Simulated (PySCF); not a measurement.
# [BFH3]− (SMILES [H][B-]([H])([H])F): HF-D4/DZP (density fitting with cc-pvdz-jkfit)

Wanted: a stability test of [BFH3]−. Input form: a Python script.

The results are computed with PySCF 2.14.0.

### Step 1. The system as given

[BFH3]− has 5 atoms, charge -1, and is taken as a singlet. SMILES: `[H][B-]([H])([H])F`. Geometry: a GFN2-xTB relaxation, a rough one for these elements and not checked as a minimum.

Bond lengths: B1–F2 1.447 Å, B1–H3 1.227 Å, B1–H4 1.228 Å, B1–H5 1.226 Å. Angles: F2–B1–H3 108.4°, F2–B1–H4 108.4°, F2–B1–H5 108.4°, H3–B1–H4 110.5°, H3–B1–H5 110.6°, H4–B1–H5 110.5°.

### Step 2. The stability of the SCF solution at HF-D4/DZP (density fitting with cc-pvdz-jkfit)

input.py reads:

```python
from pyscf import gto, scf

mol = gto.Mole()
mol.atom = '''
B       -0.000350       0.000360      -0.057130
F        0.012500      -0.020940       1.389230
H        1.160070       0.011720      -0.454270
H       -0.590550       1.012650      -0.424140
H       -0.581670      -1.003790      -0.453700
'''
mol.basis = 'dzp'
mol.max_memory = 1860
mol.charge = -1
mol.spin = 0
mol.verbose = 4
mol.build()

hf = scf.RHF(mol)
hf = hf.density_fit(auxbasis='cc-pvdz-jkfit')
hf.disp = 'd4'
hf.kernel()

e_final = hf.e_tot
print(f'total energy: {e_final:.8f} hartree')
mo_i, mo_e, stable_i, stable_e = hf.stability(internal=True, external=True, return_status=True)
print('stable: internal', stable_i, 'external', stable_e)
```

Launch:

```sh
$ OMP_NUM_THREADS=1 python input.py
```

Standard output:

```text
PySCF version 2.14.0

[INPUT] num. atoms = 5
[INPUT] num. electrons = 18
[INPUT] charge = -1
[INPUT] spin (= nelec alpha-beta = 2S) = 0
[INPUT] symmetry False subgroup None
[INPUT] Mole.unit = angstrom
[INPUT] Symbol           X                Y                Z      unit          X                Y                Z       unit  Magmom
[INPUT]  1 B     -0.000350000000   0.000360000000  -0.057130000000 AA   -0.000661404144   0.000680301405  -0.107960053496 Bohr   0.0
[INPUT]  2 F      0.012500000000  -0.020940000000   1.389230000000 AA    0.023621576557  -0.039570865048   2.625264224030 Bohr   0.0
[INPUT]  3 H      1.160070000000   0.011720000000  -0.454270000000 AA    2.192214585324   0.022147590180  -0.858445886606 Bohr   0.0
[INPUT]  4 H     -0.590550000000   1.012650000000  -0.424140000000 AA   -1.115977762862   1.913631160041  -0.801508438473 Bohr   0.0
[INPUT]  5 H     -0.581670000000  -1.003790000000  -0.453700000000 AA   -1.099196994876  -1.896888186577  -0.857368742715 Bohr   0.0

nuclear repulsion = 30.2969866489304
number of shells = 23
number of NR pGTOs = 79
number of NR cGTOs = 45
basis = dzp
ecp = {}

******** <class 'pyscf.df.df_jk.DFRHF'> ********
method = DFRHF
initial guess = minao
damping factor = 0
level_shift factor = 0
DIIS = <class 'pyscf.scf.diis.CDIIS'>
diis_start_cycle = 1
diis_space = 8
diis_damp = 0
SCF conv_tol = 1e-09
SCF conv_tol_grad = None
SCF max_cycles = 50
direct_scf = False
Set gradient conv threshold to 3.16228e-05
Initial guess from minao.
******** <class 'pyscf.df.df.DF'> ********
auxbasis = cc-pvdz-jkfit
Calc dispersion correction with DFTD4.
Parameters: xc=hf, atm=True
init E= -125.677917969
  HOMO = -0.334490228233549  LUMO = 0.130818898387602  gap/eV = 12.66171
cycle= 1 E= -125.879639377567  delta_E= -0.202  |g|= 0.481  |ddm|= 1.76
  HOMO = -0.14069586258439  LUMO = 0.412658087130445  gap/eV = 15.05753
cycle= 2 E= -125.915558055133  delta_E= -0.0359  |g|= 0.298  |ddm|= 0.64
  HOMO = -0.173571049345912  LUMO = 0.406970413432347  gap/eV = 15.79734
cycle= 3 E= -125.929718598255  delta_E= -0.0142  |g|= 0.0282  |ddm|=  0.2
  HOMO = -0.180874936438514  LUMO = 0.404667280378696  gap/eV = 15.93342
cycle= 4 E= -125.930074894764  delta_E= -0.000356  |g|= 0.00442  |ddm|= 0.0657
  HOMO = -0.179161747172256  LUMO = 0.405409569836813  gap/eV = 15.90700
cycle= 5 E= -125.93008420639  delta_E= -9.31e-06  |g|= 0.00131  |ddm|= 0.00836
  HOMO = -0.179448251938938  LUMO = 0.405298812878613  gap/eV = 15.91178
cycle= 6 E= -125.930085070153  delta_E= -8.64e-07  |g|= 0.00037  |ddm|= 0.00261
  HOMO = -0.17942245156585  LUMO = 0.40530770710356  gap/eV = 15.91132
cycle= 7 E= -125.930085154996  delta_E= -8.48e-08  |g|= 6.28e-05  |ddm|= 0.000915
  HOMO = -0.179427128859578  LUMO = 0.40530363880427  gap/eV = 15.91133
cycle= 8 E= -125.930085157458  delta_E= -2.46e-09  |g|= 6.74e-06  |ddm|= 0.000159
  HOMO = -0.179427296951709  LUMO = 0.405303116344072  gap/eV = 15.91132
cycle= 9 E= -125.930085157486  delta_E= -2.73e-11  |g|= 8.45e-07  |ddm|= 1.44e-05
  HOMO = -0.179427295712469  LUMO = 0.40530310828396  gap/eV = 15.91132
Extra cycle  E= -125.930085157486  delta_E= -3.69e-13  |g|= 3.04e-07  |ddm|= 1.79e-06
converged SCF energy = -125.930085157486
total energy: -125.93008516 hartree
rhf_internal: lowest eigs of H = [1.38242345 1.38332113 1.54439998]
<class 'pyscf.df.df_jk.DFRHF'> wavefunction is stable in the internal stability analysis
rhf_real2complex: lowest eigs of H = [0.32801539 0.32821698 0.37708791]
<class 'pyscf.df.df_jk.DFRHF'> wavefunction is stable in the real -> complex stability analysis
rhf_external: lowest eigs of H = [0.25513343 0.25552258 0.2664806 ]
<class 'pyscf.df.df_jk.DFRHF'> wavefunction is stable in the RHF/RKS -> UHF/UKS stability analysis
stable: internal True external True
```

Wall time 0.8 s (1 thread of Intel Xeon 6975P-C (Granite Rapids), shared host); peak memory 0.13 GiB.

### Step 3. What came out

At HF-D4/DZP (density fitting with cc-pvdz-jkfit):

```
         quantity          value
     total energy  -125.93009 Eh
      HOMO energy       -4.88 eV
      LUMO energy       11.03 eV
    HOMO–LUMO gap       15.91 eV
dispersion energy  -20.81 kJ/mol
```
